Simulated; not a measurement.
Basis sets compared for C₄H₅⁺ (the lowest singlet isomer of a short search). The state is a singlet with charge 1. Geometry PBE-D4/def2-SVP. The program on 4 threads of Arm Neoverse V2 on a shared host; times are rough, and most runs start from earlier orbitals.

```xyz
9

C    -1.234    0.032   -0.816
C    -0.080   -0.063   -0.050
C     0.968    0.567    0.741
C    -0.664   -1.193   -0.607
H     1.606   -0.170    1.261
H    -2.036    0.637   -1.267
H    -0.677   -2.281   -0.770
H     1.596    1.179    0.053
H     0.521    1.291    1.454
```

B3LYP takes the VWN-RPA correlation. The structure comes from a short search, and lower isomers may exist.

```tsv
level	functions	energy (Eh)	HOMO (eV)	LUMO (eV)	wall time
HF/STO-3G	25	-152.2275	-18.80	-0.58	0.1 s
HF/6-31G	46	-153.9817	-18.99	-2.77	0.15 s
PBE-D4/def2-SVP	81	-154.7544	-14.34	-8.46	0.4 s
B3LYP-D4/6-31G	46	-155.0317	-15.60	-7.43	0.35 s
PBE0-D4/def2-SVP	81	-154.7742	-15.81	-7.26	0.45 s
```

Q: Estimate the rows for PBE-D4/def2-TZVP, B3LYP-D4/def2-TZVP, PBE0-D4/def2-TZVP.

A: 
| level | functions | energy (Eh) | HOMO (eV) | LUMO (eV) | wall time |
| --- | --- | --- | --- | --- | --- |
| PBE-D4/def2-TZVP | 154 | -154.9201 | -14.30 | -8.40 | 0.75 s |
| B3LYP-D4/def2-TZVP | 154 | -155.1385 | -15.52 | -7.45 | 1.1 s |
| PBE0-D4/def2-TZVP | 154 | -154.9387 | -15.73 | -7.19 | 0.9 s |
